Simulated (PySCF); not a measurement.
The group X on ethyl-X is varied. Gas-phase values, no solvent. One relaxed conformer stands for each flexible species; it need not be the lowest. Strings in code marks are SMILES.

The four lowest singlet excitations (Tamm–Dancoff). Level of theory: B3LYP-D3(BJ)/def2-TZVP (PySCF). B3LYP has the VWN-RPA correlation part, as in Gaussian. Excitations are Tamm–Dancoff values on a coarser integration grid. The basis has no diffuse functions, so Rydberg states are missing or too high.

```
state  energy (eV)  wavelength (nm)  oscillator strength
-----  -----------  ---------------  -------------------
S1            4.29              289                0.000
S2            7.25              171                0.005
S3            7.88              157                0.006
S4            8.04              154                0.111
```

Task: Identify which member gives these states.
(A) `CCC(C)C` (C–C–C–C torsion 173°)
(B) `CCC(N)=O` (C–C–C–O torsion 25°)
(C) `CCC=O` (C–C–C–O torsion 124°)
(D) `[C-]#[N+]CC`

Result: C, `CCC=O` (C–C–C–O torsion 124°)
